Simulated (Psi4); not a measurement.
# r2SCAN/cc-pVTZ (sweep point 3) run of [AlH4]− (SMILES [AlH4-])

Aim: the vertical ionisation energy of [AlH4]− at r2SCAN/cc-pVTZ (sweep point 3), from 2 runs. 

The results are computed with Psi4 1.11.

## 1. The molecule

[AlH4]− has 5 atoms, charge -1, and is taken as a singlet. As SMILES, `[AlH4-]`. The shape comes from GFN2-xTB, which is rough for such elements, and wasn't checked as a minimum.

Bond lengths: Al1–H2 1.628 Å, Al1–H3 1.628 Å, Al1–H4 1.628 Å, Al1–H5 1.627 Å. Angles: H2–Al1–H3 109.4°, H2–Al1–H4 109.5°, H2–Al1–H5 109.4°, H3–Al1–H4 109.5°, H3–Al1–H5 109.4°, H4–Al1–H5 109.6°.

## 2. The energy at r2SCAN/cc-pVTZ (sweep point 3)

Contents of run.py:

```python
import psi4

psi4.set_memory('1600 MB')
psi4.set_num_threads(1)
psi4.set_output_file('run.log', False)

m = psi4.geometry("""
-1 1
Al    -0.000020     0.000060    -0.001080
H      1.443510    -0.504270     0.556410
H     -1.182970    -0.604500     0.939130
H     -0.203840    -0.517130    -1.530710
H     -0.056670     1.625850     0.036250
units angstrom
symmetry c1
""")

options = {'basis': 'cc-pVTZ', 'reference': 'rks', 'puream': True, 'scf_type': 'pk', 'dft_radial_points': 99, 'dft_spherical_points': 590}
psi4.set_options(options)

e, wfn = psi4.energy('r2scan', return_wfn=True)
print(f'total energy {e:.8f} hartree = {e * 27.211386:.5f} eV')
```

On the command line:

```
python run.py
```

run.log:

```text
[...]
  Running in c1 symmetry.
[...]
  Nuclear repulsion =   18.102884358391940
[...]
  Multiplicity = 1
[...]
  Nalpha       = 9
  Nbeta        = 9
[...]
    Number of basis functions: 90
[...]
   @RKS iter   1:  -244.71971494337993   -3.99150e-01   3.73546e-03 ADIIS/DIIS
[...]
   @RKS iter   7:  -244.81875724248115   -7.82913e-09   5.94049e-08 DIIS
[...]
    Orbital Energies [Eh]
    ---------------------
    Doubly Occupied:
       1A    -55.502263     2A     -3.803771     3A     -2.340750
       4A     -2.340746     5A     -2.340741     6A     -0.172006
       7A     -0.048683     8A     -0.048518     9A     -0.048427
[...]
  @RKS Final Energy:  -244.81875724248115
   => Energetics <=
    Nuclear Repulsion Energy =             18.1028843583919397
    One-Electron Energy =                -379.5766737861349611
    Two-Electron Energy =                 136.9228384277323016
    DFT Exchange-Correlation Energy =     -20.2678062424704208
    Empirical Dispersion Energy =           0.0000000000000000
    VV10 Nonlocal Energy =                  0.0000000000000000
    Total Energy =                       -244.8187572424811549
[...]
 Multipole Moments:
 ------------------------------------------------------------------------------------
     Multipole            Electronic (a.u.)      Nuclear  (a.u.)        Total (a.u.)
 ------------------------------------------------------------------------------------
 L = 1.  Multiply by 2.5417464519 to convert [e a0] to [Debye]
 Dipole X            :         -0.0001802            0.0000930           -0.0000872
 Dipole Y            :          0.0006116           -0.0002453            0.0003663
 Dipole Z            :         -0.0080696            0.0045670           -0.0035026
 Magnitude           :                                                    0.0035228
[...]
```

The script printed:

```text
total energy -244.81875724 hartree = -6661.85770 eV
```

It took 17 s on 1 thread of Intel Xeon Platinum 8488C (Sapphire Rapids), shared host; peak memory 1.1 GiB.

## 3. Doublet neutral AlH4, same level

Contents of alh4.py:

```python
import psi4

psi4.set_memory('1600 MB')
psi4.set_num_threads(1)
psi4.set_output_file('psi4.out', False)

m = psi4.geometry("""
0 2
Al    -0.000020     0.000060    -0.001080
H      1.443510    -0.504270     0.556410
H     -1.182970    -0.604500     0.939130
H     -0.203840    -0.517130    -1.530710
H     -0.056670     1.625850     0.036250
units angstrom
symmetry c1
""")

psi4.set_options({
    'reference': 'uks',
    'puream': True,
    'scf_type': 'pk',
    'dft_radial_points': 99,
    'dft_spherical_points': 590,
    'maxiter': 150,
})

result, w = psi4.energy('r2scan/cc-pVTZ', molecule=m, return_wfn=True)
print('E =', round(result, 9))
for k, v in sorted(psi4.core.scalar_variables().items()):
    print(f'{k:45s} {v:18.10f}')
```

On the command line:

```
python alh4.py
```

psi4.out:

```text
[...]
  Running in c1 symmetry.
[...]
  Nuclear repulsion =   18.102884358391940
[...]
  Multiplicity = 2
[...]
  Nalpha       = 9
  Nbeta        = 8
[...]
    Number of basis functions: 90
[...]
   @UKS iter   1:  -244.60950013809298   -2.88935e-01   2.77990e-03 DIIS/ADIIS
[...]
   @UKS iter  18:  -244.66282238949083   -4.21486e-08   2.17390e-07 DIIS
[...]
   @S^2 Observed:                7.654514628E-01
[...]
    Orbital Energies [Eh]
    ---------------------
    Alpha Occupied:
       1A    -55.766596     2A     -4.066873     3A     -2.607548
       4A     -2.602466     5A     -2.602463     6A     -0.432842
       7A     -0.315274     8A     -0.308160     9A     -0.308079
    Alpha Virtual:
      10A      0.022916    11A      0.024387    12A      0.024499
      13A      0.076211    14A      0.112595    15A      0.123882
      16A      0.152773    17A      0.160196    18A      0.167084
      19A      0.167140    20A      0.295479    21A      0.295554
      22A      0.298829    23A      0.434859    24A      0.438119
      25A      0.443490    26A      0.443553    27A      0.549219
[...]
  @UKS Final Energy:  -244.66282238949083
   => Energetics <=
    Nuclear Repulsion Energy =             18.1028843583919397
    One-Electron Energy =                -375.1272307028090722
    Two-Electron Energy =                 132.3631756507420505
    DFT Exchange-Correlation Energy =     -20.0016516958157169
    Empirical Dispersion Energy =           0.0000000000000000
    VV10 Nonlocal Energy =                  0.0000000000000000
    Total Energy =                       -244.6628223894908274
[...]
 Multipole Moments:
 ------------------------------------------------------------------------------------
     Multipole            Electronic (a.u.)      Nuclear  (a.u.)        Total (a.u.)
 ------------------------------------------------------------------------------------
 L = 1.  Multiply by 2.5417464519 to convert [e a0] to [Debye]
 Dipole X            :          0.0017613            0.0000930            0.0018543
 Dipole Y            :         -0.0020258           -0.0002453           -0.0022711
 Dipole Z            :         -0.0018847            0.0045670            0.0026823
 Magnitude           :                                                    0.0039738
[...]
```

On the terminal:

```text
E = -244.662822389
CURRENT ENERGY                                   -244.6628223895
CURRENT REFERENCE ENERGY                         -244.6628223895
DD SOLVATION ENERGY                                 0.0000000000
DFT FUNCTIONAL TOTAL ENERGY                      -244.6628223895
DFT TOTAL ENERGY                                 -244.6628223895
DFT VV10 ENERGY                                     0.0000000000
DFT XC ENERGY                                     -20.0016516958
GRID ELECTRONS ALPHA                                9.0000000178
GRID ELECTRONS BETA                                 8.0000000166
GRID ELECTRONS TOTAL                               17.0000000343
NUCLEAR REPULSION ENERGY                           18.1028843584
ONE-ELECTRON ENERGY                              -375.1272307028
PCM POLARIZATION ENERGY                             0.0000000000
PE ENERGY                                           0.0000000000
SCF ITERATION ENERGY                             -244.6628223895
SCF ITERATIONS                                     18.0000000000
SCF TOTAL ENERGY                                 -244.6628223895
TWO-ELECTRON ENERGY                               132.3631756507
XC GRID RADIAL POINTS                              99.0000000000
XC GRID SPHERICAL POINTS                          590.0000000000
XC GRID TOTAL POINTS                           280826.0000000000
```

It took 50 s on 1 thread of Intel Xeon Platinum 8488C (Sapphire Rapids), shared host; peak memory 1.1 GiB.

## 4. Summary of results

Level: r2SCAN/cc-pVTZ (sweep point 3).

| quantity | value |
| --- | --- |
| singlet [AlH4]−: total energy | -244.81876 Eh |
| singlet [AlH4]−: HOMO energy | -1.32 eV |
| singlet [AlH4]−: LUMO energy | 6.11 eV |
| singlet [AlH4]−: HOMO–LUMO gap (to an unbound level, set by the basis) | 7.42 eV |
| doublet neutral AlH4: total energy | -244.66282 Eh |
| doublet neutral AlH4: dipole moment | 0.01 D |
| doublet neutral AlH4: HOMO energy (highest over α and β) | -7.48 eV |
| doublet neutral AlH4: LUMO energy (lowest over α and β) | -7.19 eV |
| doublet neutral AlH4: ⟨S²⟩ | 0.765 |
| vertical detachment energy (to the doublet neutral) | 4.243 eV |

What this shows: Removing an electron at fixed nuclei costs 4.24 eV (409 kJ/mol). The negative HOMO energy of the first species, 1.32 eV, lies 2.93 eV below that difference.
